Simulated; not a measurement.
Debugging a ladder of methods at one geometry of CH4Al2, SMILES [CH2]1[AlH][AlH]1 (the Python package of the program (0.2.0)).

`ch4al2_methods.py`:
```python
"""CH4Al2 at several levels of theory."""

from pathlib import Path
import logging
import sys

import dft
import numpy as np

logging.basicConfig(stream=sys.stdout, format="[%(levelname)s] %(message)s")
logger = logging.getLogger("dft_job")
logger.setLevel(logging.INFO)

geometry_ang = [
    ("C", (-0.6027, -0.0059, -0.6023)),
    ("Al", (-0.1189, 0.8584, 1.1071)),
    ("Al", (0.9972, -0.9375, -0.2462)),
    ("H", (-1.4939, -0.5726, -0.5649)),
    ("H", (-0.5962, 0.7151, -1.5042)),
    ("H", (-0.3122, 1.8882, 2.327)),
    ("H", (2.1879, -2.0136, -0.5623)),
]
mol = dft.Crystal.molecule()
for symbol, xyz in geometry_ang:
    mol = mol.atom(symbol, xyz)

calculation = mol.calculation().basis(gaussian="cc-pVDZ")

logger.info("functional    E (Ha)        dipole (D)   HOMO (eV)  LUMO (eV)")
for name in ["r2scan0", "r2scan", "lc_wpbe", "b3lyp"]:
    summary = calculation.functional(name).forces().orbitals().run(threads=1, backend="cpu", runs_dir="runs").report
    lines = Path(summary["orbitals_path"]).read_text().splitlines()
    field_of = lambda key: [line.split("=")[1].strip() for line in lines if line.startswith(key)]
    orbitals = [(27.211386 * float(e), s, float(n)) for e, s, n in zip(field_of("Ene="), field_of("Spin="), field_of("Occup="))]
    homo = max(e for e, _, n in orbitals if n > 0.5)
    lumo = min(e for e, _, n in orbitals if n < 0.5)
    dipole = 4.803205 * np.linalg.norm(summary["charge_distribution"]["dipole_moment_e_ang"])
    logger.info(f"{name:10s} {summary['energy'] / 27.211386246:14.6f} {dipole:9.3f} {homo:11.3f} {lumo:10.3f}")
```

`python ch4al2_methods.py` gives:
```text
[INFO] functional    E (Ha)        dipole (D)   HOMO (eV)  LUMO (eV)
Traceback (most recent call last):
  File "ch4al2_methods.py", line 38, in <module>
    logger.info(f"{name:10s} {summary['energy'] / 27.211386246:14.6f} {dipole:9.3f} {homo:11.3f} {lumo:10.3f}")
                              ~~~~~~~^^^^^^^^^^
KeyError: 'energy'
```

Why does it end like this?

The fault: the report has no such key (the free energy stands under free_energy_ev). The change:

```diff
--- before
+++ after
@@ -37,3 +37,3 @@
     dipole = 4.803205 * np.linalg.norm(summary["charge_distribution"]["dipole_moment_e_ang"])
-    logger.info(f"{name:10s} {summary['energy'] / 27.211386246:14.6f} {dipole:9.3f} {homo:11.3f} {lumo:10.3f}")
+    logger.info(f"{name:10s} {summary['free_energy_ev'] / 27.211386246:14.6f} {dipole:9.3f} {homo:11.3f} {lumo:10.3f}")
```

With that change:

```console
$ python ch4al2_methods.py
[INFO] functional    E (Ha)        dipole (D)   HOMO (eV)  LUMO (eV)
[INFO] r2scan0       -525.170266     2.126      -4.653     -2.110
[INFO] r2scan        -525.181324     2.149      -3.874     -2.768
[INFO] lc_wpbe       -525.059765     2.079      -6.834     -0.189
[INFO] b3lyp         -525.307377     2.021      -4.403     -2.321
```

Notes:
- Total energies depend on the basis set; only differences at equal settings carry meaning.
- The geometry is a force-field or estimated start, not a minimum of this method, and the basis set is short of its limit. A lower total doesn't mark the better method: functionals have no common bound, and MP2 and coupled cluster aren't variational.
- b3lyp holds the VWN-RPA fit, as in Gaussian; the form of ORCA and Turbomole is b3lyp5.
- Levels such as HOMO and LUMO are orbital energies: with these approximate functionals they aren't the ionisation energy and electron affinity, and their gap isn't the fundamental gap.
- For Al to Cl the sets with a tight d function, cc-pV(X+d)Z, are usual.
- The whole script took 13 s on 1 thread of Intel(R) Xeon(R) Platinum 8375C CPU @ 2.90GHz (Ice Lake) (shared host), peak memory 0.21 GiB.
